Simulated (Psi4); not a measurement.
# CH3BO (Borane carbonyl): CCSD/def2-TZVP

Aim: the vertical ionisation energy of CH3BO (Borane carbonyl) at CCSD/def2-TZVP, from 2 runs. 

Program for the calculation: Psi4 1.11.

2 further runs of the same task are left out: 1 that didn't finish, 1 set aside as unsound or not needed. Runs told in other sessions of the task aren't counted.

**1. The molecule**

CH3BO: 6 atoms, total charge 0, spin state singlet. SMILES: `[BH3-]C#[O+]`. The shape is that of a PBE0-D4/def2-TZVP optimisation.

Bond lengths: B1–C2 1.512 Å, C2–O3 1.127 Å, B1–H4 1.209 Å, B1–H5 1.209 Å, B1–H6 1.209 Å. Angles: B1–C2–O3 179.9°, C2–B1–H4 104.6°, C2–B1–H5 104.5°, C2–B1–H6 104.5°, H4–B1–H5 113.9°, H4–B1–H6 113.9°, H5–B1–H6 113.9°.

**2. The energy at CCSD/def2-TZVP**

calc.dat

```
memory 2200 mb

molecule {
  0 1
  B     -0.275160     0.419730    -0.199910
  C      0.494180    -0.755680     0.359250
  O      1.068320    -1.631140     0.776320
  H     -1.437140     0.121710    -0.050320
  H      0.069540     0.485120    -1.356800
  H      0.080260     1.360240     0.471460
  units angstrom
  symmetry c1
}

set puream true
set e_convergence 1e-09
set d_convergence 1e-08
set scf_type pk
set num_frozen_docc 3

energy("ccsd/def2-TZVP")
```

On the command line:

```sh
psi4 calc.dat calc.out -n 1
```

calc.out:

```text
[...]
  Running in c1 symmetry.
[...]
  Nuclear repulsion =   56.830250486033535
[...]
  Multiplicity = 1
[...]
  Nalpha       = 11
  Nbeta        = 11
[...]
    Number of basis functions: 111
[...]
   @RHF iter   1:  -139.12858796207732   -8.99328e-01   3.11000e-03 DIIS/ADIIS
[...]
   @RHF iter  11:  -139.19658366666636   -1.62004e-12   1.43711e-09 DIIS
[...]
    Orbital Energies [Eh]
    ---------------------
    Doubly Occupied:
       1A    -20.708980     2A    -11.432195     3A     -7.555626
       4A     -1.566869     5A     -0.904468     6A     -0.799459
       7A     -0.693002     8A     -0.692983     9A     -0.558536
      10A     -0.472220    11A     -0.472210
[...]
  @RHF Final Energy:  -139.19658366666636
   => Energetics <=
    Nuclear Repulsion Energy =             56.8302504860335347
    One-Electron Energy =                -300.3405721009769422
    Two-Electron Energy =                 104.3137379482770228
    Total Energy =                       -139.1965836666663563
[...]
 Multipole Moments:
 ------------------------------------------------------------------------------------
     Multipole            Electronic (a.u.)      Nuclear  (a.u.)        Total (a.u.)
 ------------------------------------------------------------------------------------
 L = 1.  Multiply by 2.5417464519 to convert [e a0] to [Debye]
 Dipole X            :          2.1036013           -1.7680871            0.3355142
 Dipole Y            :         -3.2155653            2.7021024           -0.5134629
 Dipole Z            :          1.5290786           -1.2851222            0.2439564
 Magnitude           :                                                    0.6600975
[...]
      * MP2 total energy                      = -139.687096353705812
[...]
      * CCSD total energy                     = -139.705795646741365
[...]
```

Run time: 29 s. Hardware: 1 thread of Intel Xeon 6975P-C (Granite Rapids), shared host; peak memory 1.7 GiB.

**3. The doublet cation at the same level**

ch3bo_ase.py

```python
import numpy as np
from ase.calculators.psi4 import Psi4
from ase import Atoms

atoms = Atoms(['B', 'C', 'O', 'H', 'H', 'H'], positions=[
    [-0.275160, 0.419730, -0.199910],
    [0.494180, -0.755680, 0.359250],
    [1.068320, -1.631140, 0.776320],
    [-1.437140, 0.121710, -0.050320],
    [0.069540, 0.485120, -1.356800],
    [0.080260, 1.360240, 0.471460],
])
calc = Psi4(atoms=atoms, method='ccsd', basis='def2-TZVP', memory='2200MB', num_threads=1, charge=1, multiplicity=2, label='psi4-calc', reference='uhf')
calc.psi4.set_options({'puream': True, 'e_convergence': 1e-09, 'd_convergence': 1e-08, 'scf_type': 'pk', 'num_frozen_docc': 3, 'maxiter': 100})
atoms.calc = calc

print(f'energy: {atoms.get_potential_energy():.6f} eV')
```

On the command line:

```sh
python ch3bo_ase.py
```

psi4-calc.dat:

```text
[...]
  Running in c1 symmetry.
[...]
  Nuclear repulsion =   56.830250486033535
[...]
  Multiplicity = 2
[...]
  Nalpha       = 11
  Nbeta        = 10
[...]
    Number of basis functions: 111
[...]
   @UHF iter   1:  -138.69072654222828   -4.61466e-01   2.79591e-03 DIIS/ADIIS
[...]
   @UHF iter  29:  -138.77588398064694   -3.48450e-11   6.32972e-09 DIIS
[...]
   @S^2 Observed:                7.769773738E-01
[...]
    Orbital Energies [Eh]
    ---------------------
    Alpha Occupied:
       1A    -20.964213     2A    -11.672980     3A     -7.894085
       4A     -1.806761     5A     -1.204491     6A     -1.055279
       7A     -0.956343     8A     -0.929006     9A     -0.920508
      10A     -0.821688    11A     -0.768450
    Alpha Virtual:
      12A     -0.153005    13A     -0.136922    14A     -0.088537
      15A     -0.034198    16A     -0.026422    17A     -0.017533
      18A      0.023309    19A      0.046609    20A      0.056094
      21A      0.142794    22A      0.146497    23A      0.151083
      24A      0.181780    25A      0.227303    26A      0.317956
[...]
  @UHF Final Energy:  -138.77588398064694
   => Energetics <=
    Nuclear Repulsion Energy =             56.8302504860335347
    One-Electron Energy =                -294.3355128272821730
    Two-Electron Energy =                  98.7293783606016859
    Total Energy =                       -138.7758839806469382
  UHF NO Occupations:
  HONO-2 :    9  A 1.9964520
  HONO-1 :   10  A 1.9913701
  HONO-0 :   11  A 1.0000000
  LUNO+0 :   12  A 0.0086299
  LUNO+1 :   13  A 0.0035480
[...]
 Multipole Moments:
 ------------------------------------------------------------------------------------
     Multipole            Electronic (a.u.)      Nuclear  (a.u.)        Total (a.u.)
 ------------------------------------------------------------------------------------
 L = 1.  Multiply by 2.5417464519 to convert [e a0] to [Debye]
 Dipole X            :          1.2393332           -1.7680871           -0.5287539
 Dipole Y            :         -1.1988669            2.7021024            1.5032355
 Dipole Z            :          1.0951556           -1.2851222           -0.1899666
 Magnitude           :                                                    1.6048006
[...]
      * MP2 total energy                      = -139.239527939004546
[...]
      * CCSD total energy                     = -139.258729645576523
```

The script printed:

```text
energy: -3789.423050 eV
```

Run time: 2.2 min. Hardware: 1 thread of Intel Xeon 6975P-C (Granite Rapids), shared host; peak memory 1.8 GiB.

**4. Results**

Level: CCSD/def2-TZVP, 3 core orbitals frozen.

```
                                                                  quantity          value
                                               singlet CH3BO: total energy  -139.70580 Eh
                        singlet CH3BO: HOMO energy (Hartree–Fock orbitals)      -12.85 eV
                        singlet CH3BO: LUMO energy (Hartree–Fock orbitals)        2.76 eV
                      singlet CH3BO: HOMO–LUMO gap (Hartree–Fock orbitals)       15.61 eV
                singlet CH3BO: correlation energy (3 core orbitals frozen)     -509.2 mEh
                                              singlet CH3BO: T1 diagnostic          0.018
                                              doublet cation: total energy  -139.25873 Eh
doublet cation: HOMO energy (Hartree–Fock orbitals) (highest over α and β)      -20.27 eV
 doublet cation: LUMO energy (Hartree–Fock orbitals) (lowest over α and β)      -10.17 eV
               doublet cation: correlation energy (3 core orbitals frozen)     -482.8 mEh
                         doublet cation: ⟨S²⟩ of the reference determinant          0.777
                                             doublet cation: T1 diagnostic          0.049
                        vertical ionisation energy (to the doublet cation)      12.165 eV
```

**Reading.** Removing an electron at fixed nuclei costs 12.17 eV (1174 kJ/mol). The T1 diagnostic (doublet cation) of 0.049 is above the customary mark for such species, so a single reference may not serve.
